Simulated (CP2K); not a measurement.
**BHF2 (SMILES FBF): PBE0/TZV2P-MOLOPT-PBE0-GTH (core potential)**

What is the vertical ionisation energy of BHF2 at PBE0/TZV2P-MOLOPT-PBE0-GTH (core potential)? 

The calculation is run with CP2K 2026.2.

1 further run of the same task is left out (set aside as unsound or not needed).

## Step 1: The system as given

BHF2 has 4 atoms, charge 0, and is taken as a singlet. SMILES: `FBF`. The coordinates come from a PBE0-D4/def2-TZVP relaxation.

Bond lengths: F1–B2 1.313 Å, B2–F3 1.313 Å, B2–H4 1.191 Å. Angles: F1–B2–F3 118.1°, F1–B2–H4 121.0°, F3–B2–H4 121.0°.

## Step 2: The energy at PBE0/TZV2P-MOLOPT-PBE0-GTH (core potential)

mol.inp reads:

```
&GLOBAL
  PROJECT_NAME mol
  RUN_TYPE ENERGY
  PRINT_LEVEL MEDIUM
&END GLOBAL
&FORCE_EVAL
  METHOD QS
  &DFT
    BASIS_SET_FILE_NAME BASIS_MOLOPT_UZH
    BASIS_SET_FILE_NAME BASIS_ADMM_UZH
    POTENTIAL_FILE_NAME POTENTIAL_UZH
    CHARGE 0
    MULTIPLICITY 1
    ! Quickstep
    &QS
      METHOD GPW
      EPS_DEFAULT 1.0E-10
    &END QS
    &MGRID
      CUTOFF 400
      REL_CUTOFF 50
      NGRIDS 4
    &END MGRID
    ! no periodic images
    &POISSON
      PERIODIC NONE
      POISSON_SOLVER MULTIPOLE
    &END POISSON
    ! self-consistent field
    &SCF
      SCF_GUESS ATOMIC
      EPS_SCF 1.0E-06
      MAX_SCF 150
      ADDED_MOS 5
      &DIAGONALIZATION
        ALGORITHM STANDARD
      &END DIAGONALIZATION
      &MIXING
        METHOD DIRECT_P_MIXING
        ALPHA 0.4
      &END MIXING
    &END SCF
    ! exchange and correlation
    &XC
      &XC_FUNCTIONAL
        &PBE
          SCALE_X 0.75
          SCALE_C 1.0
        &END PBE
      &END XC_FUNCTIONAL
      ! exact exchange
      &HF
        FRACTION 0.25
        &SCREENING
          EPS_SCHWARZ 1.0E-09
          SCREEN_ON_INITIAL_P F
        &END SCREENING
        &INTERACTION_POTENTIAL
          POTENTIAL_TYPE COULOMB
        &END INTERACTION_POTENTIAL
        &MEMORY
          MAX_MEMORY 1050
        &END MEMORY
      &END HF
    &END XC
    &AUXILIARY_DENSITY_MATRIX_METHOD
      ADMM_TYPE ADMMS
      EXCH_CORRECTION_FUNC PBEX
    &END AUXILIARY_DENSITY_MATRIX_METHOD
    &PRINT
      &MOMENTS
        PERIODIC F
        REFERENCE COM
        MAX_MOMENT 1
      &END MOMENTS
      &MO ON
        ENERGIES T
        OCCUPATION_NUMBERS T
        NDIGITS 6
        &EACH
          QS_SCF 0
        &END EACH
        ADD_LAST NUMERIC
      &END MO
      &HIRSHFELD OFF
      &END HIRSHFELD
    &END PRINT
  &END DFT
  ! atoms, cell and kinds
  &SUBSYS
    &CELL
      ABC [angstrom] 9.2 8.5 8.2
      PERIODIC NONE
    &END CELL
    &COORD
      F      1.154300     0.456900    -0.361900
      B     -0.001900    -0.031000     0.025200
      F     -1.095400     0.528700    -0.438900
      H     -0.057000    -0.954600     0.775600
    &END COORD
    &TOPOLOGY
      &CENTER_COORDINATES
      &END CENTER_COORDINATES
    &END TOPOLOGY
    &KIND F
      BASIS_SET ORB TZV2P-MOLOPT-PBE0-GTH-q7
      BASIS_SET AUX_FIT admm-tzp-q7
      POTENTIAL GTH-PBE0-q7
    &END KIND
    &KIND B
      BASIS_SET ORB TZV2P-MOLOPT-PBE0-GTH-q3
      BASIS_SET AUX_FIT admm-tzp-q3
      POTENTIAL GTH-PBE0-q3
    &END KIND
    &KIND H
      BASIS_SET ORB TZV2P-MOLOPT-PBE0-GTH-q1
      BASIS_SET AUX_FIT admm-tzp-q1
      POTENTIAL GTH-PBE0-q1
    &END KIND
  &END SUBSYS
&END FORCE_EVAL
```

The run is started by

```console
$ OMP_NUM_THREADS=1 cp2k.psmp mol.inp > mol.out
```

Standard output:

```text
CP2K| version string:                                       CP2K version 2026.2
[...]
 GLOBAL| Method name                                                        CP2K
[...]
 GLOBAL| Run type                                                         ENERGY
[...]
 DFT| Spin restricted Kohn-Sham (RKS) calculation                            RKS
 DFT| Multiplicity                                                             1
[...]
 DFT| Charge                                                                   0
[...]
 FUNCTIONAL| PBE:
 QS| Method:                                                                 GPW
[...]
 QS| Density cutoff [a.u.]:                                                200.0
[...]
 QS| Relative density cutoff [a.u.]:                                        25.0
[...]
                             - Atoms:                                          4
[...]
                             - Spherical basis functions:                    101
[...]
 Number of electrons:                                                         18
[...]
     1 P_Mix/Diag. 0.40E+00    2.1     1.78072677       -49.9776854592 -5.00E+01
[...]
    15 DIIS/Diag.  0.96E-06    1.4     0.00000070       -51.9142015113 -7.75E-12
  *** SCF run converged in    15 steps ***
[...]
  Overlap energy of the core charge distribution:               0.00000141763893
  Self energy of the core charge distribution:               -138.92655742723178
  Core Hamiltonian energy:                                     38.96003152601010
  Hartree energy:                                              58.77490345374183
  Exchange-correlation energy:                                 -8.22106544116932
  Hartree-Fock Exchange energy:                                -2.50151504026827
  Total energy:                                               -51.91420151127854
[...]
                     Mulliken Population Analysis
 #  Atom  Element  Kind  Atomic population                           Net charge
       1     F        1          7.285018                             -0.285018
       2     B        2          2.412580                              0.587420
       3     F        1          7.284989                             -0.284989
       4     H        3          1.017413                             -0.017413
 # Total charge                             18.000000                  0.000000
[...]
  Dipole moment [Debye]
    X= -0.4261430E-01 Y= -0.7069512E+00 Z=  0.5749406E+00  Total=      0.9122240
 ENERGY| Total FORCE_EVAL ( QS ) energy [hartree]            -51.914201511278542
[...]
```

Run time: 24 s. Hardware: 1 thread of Arm Neoverse V1, shared host; peak memory 0.68 GiB.

## Step 3: The doublet cation, same level

gas.inp reads:

```
&GLOBAL
   PROJECT_NAME gas
   RUN_TYPE ENERGY
   PRINT_LEVEL MEDIUM
&END GLOBAL

&FORCE_EVAL
   METHOD QUICKSTEP
   &DFT
      BASIS_SET_FILE_NAME BASIS_MOLOPT_UZH
      BASIS_SET_FILE_NAME BASIS_ADMM_UZH
      POTENTIAL_FILE_NAME POTENTIAL_UZH
      CHARGE 1
      MULTIPLICITY 2
      SPIN_POLARIZED T
      &QS
         METHOD GPW
         EPS_DEFAULT 1.0E-10
      &END QS
      &MGRID
         CUTOFF 400
         REL_CUTOFF 50
         NGRIDS 4
      &END MGRID
      &POISSON
         PERIODIC NONE
         POISSON_SOLVER MULTIPOLE
      &END POISSON
      # SCF settings
      &SCF
         SCF_GUESS ATOMIC
         EPS_SCF 1.0E-06
         MAX_SCF 50
         &OT ON
            MINIMIZER DIIS
            PRECONDITIONER FULL_SINGLE_INVERSE
         &END OT
         &OUTER_SCF
            EPS_SCF 1.0E-06
            MAX_SCF 5
         &END OUTER_SCF
      &END SCF
      # exchange and correlation
      &XC
         &XC_FUNCTIONAL
            &PBE
               SCALE_X 0.75
               SCALE_C 1.0
            &END PBE
         &END XC_FUNCTIONAL
         &HF
            FRACTION 0.25
            &SCREENING
               EPS_SCHWARZ 1.0E-09
               SCREEN_ON_INITIAL_P F
            &END SCREENING
            &INTERACTION_POTENTIAL
               POTENTIAL_TYPE COULOMB
            &END INTERACTION_POTENTIAL
            &MEMORY
               MAX_MEMORY 1050
            &END MEMORY
         &END HF
      &END XC
      &AUXILIARY_DENSITY_MATRIX_METHOD
         ADMM_TYPE ADMMS
         EXCH_CORRECTION_FUNC PBEX
      &END AUXILIARY_DENSITY_MATRIX_METHOD
      # extra output
      &PRINT
         &MOMENTS
            PERIODIC F
            REFERENCE COM
            MAX_MOMENT 1
         &END MOMENTS
         &MO_CUBES
            NLUMO 3
            NHOMO -1
            WRITE_CUBE F
         &END MO_CUBES
         &HIRSHFELD OFF
         &END HIRSHFELD
      &END PRINT
   &END DFT
   &SUBSYS
      # box in angstrom
      &CELL
         ABC [angstrom] 9.2 8.5 8.2
         PERIODIC NONE
      &END CELL
      &COORD
         F      5.724850     4.919850     3.569750
         B      4.568650     4.431950     3.956850
         F      3.475150     4.991650     3.492750
         H      4.513550     3.508350     4.707250
      &END COORD
      &KIND F
         BASIS_SET ORB TZV2P-MOLOPT-PBE0-GTH-q7
         BASIS_SET AUX_FIT admm-tzp-q7
         POTENTIAL GTH-PBE0-q7
      &END KIND
      &KIND B
         BASIS_SET ORB TZV2P-MOLOPT-PBE0-GTH-q3
         BASIS_SET AUX_FIT admm-tzp-q3
         POTENTIAL GTH-PBE0-q3
      &END KIND
      &KIND H
         BASIS_SET ORB TZV2P-MOLOPT-PBE0-GTH-q1
         BASIS_SET AUX_FIT admm-tzp-q1
         POTENTIAL GTH-PBE0-q1
      &END KIND
   &END SUBSYS
&END FORCE_EVAL
```

The run is started by

```console
$ OMP_NUM_THREADS=1 cp2k.psmp gas.inp > gas.out
```

Standard output:

```text
CP2K| version string:                                       CP2K version 2026.2
[...]
 GLOBAL| Method name                                                        CP2K
[...]
 GLOBAL| Run type                                                         ENERGY
[...]
 DFT| Spin unrestricted (spin-polarized) Kohn-Sham calculation               UKS
 DFT| Multiplicity                                                             2
[...]
 DFT| Charge                                                                   1
[...]
 FUNCTIONAL| PBE:
 QS| Method:                                                                 GPW
[...]
 QS| Density cutoff [a.u.]:                                                200.0
[...]
 QS| Relative density cutoff [a.u.]:                                        25.0
[...]
                             - Atoms:                                          4
[...]
                             - Spherical basis functions:                    101
[...]
 Number of electrons:                                                          9
[...]
     1 OT DIIS     0.80E-01    4.4     0.10001203       -49.6357643918 -4.96E+01
[...]
     3 OT DIIS     0.80E-01    3.6     0.00000083       -51.4004465892 -1.48E-09
  *** SCF run converged in     3 steps ***
[...]
  Overlap energy of the core charge distribution:               0.00000141763893
  Self energy of the core charge distribution:               -138.92655742723178
  Core Hamiltonian energy:                                     38.37021749501751
  Hartree energy:                                              59.45209920632013
  Exchange-correlation energy:                                 -7.90403113635270
  Hartree-Fock Exchange energy:                                -2.39217614462648
  Total energy:                                               -51.40044658923442
[...]
                     Mulliken Population Analysis
 #  Atom  Element  Kind  Atomic population (alpha,beta) Net charge  Spin moment
       1     F        1         3.636543     3.375236    -0.011780     0.261307
       2     B        2         1.204447     1.074784     0.720769     0.129663
       3     F        1         3.636473     3.375426    -0.011900     0.261047
       4     H        3         0.522537     0.174553     0.302910     0.347984
 # Total charge and spin        9.000000     8.000000     1.000000     1.000000
[...]
  Dipole moment [Debye]
    X= -0.1741051E+00 Y= -0.2915032E+01 Z=  0.2369926E+01  Total=      3.7608870
[...]
 HOMO - LUMO gap [eV] :    3.269702
 ENERGY| Total FORCE_EVAL ( QS ) energy [hartree]            -51.400446589234420
[...]
```

Wall time 3.3 min (1 thread of Arm Neoverse V1, shared host); peak memory 0.89 GiB.

## Step 4: Summary of results

Level: PBE0/TZV2P-MOLOPT-PBE0-GTH (core potential).

```
                                          quantity         value
                        singlet BHF2: total energy  -51.91420 Eh
                       singlet BHF2: dipole moment        0.91 D
                         singlet BHF2: HOMO energy     -10.87 eV
                         singlet BHF2: LUMO energy      -0.31 eV
                       singlet BHF2: HOMO–LUMO gap      10.56 eV
                      doublet cation: total energy  -51.40045 Eh
doublet cation: HOMO energy (highest over α and β)     -20.31 eV
 doublet cation: LUMO energy (lowest over α and β)     -17.04 eV
                              doublet cation: ⟨S²⟩         0.756
vertical ionisation energy (to the doublet cation)     13.980 eV
```

**Reading.** The vertical ionisation energy comes to 13.98 eV (1349 kJ/mol). The negative HOMO energy of the first species, 10.87 eV, lies 3.11 eV below that difference.
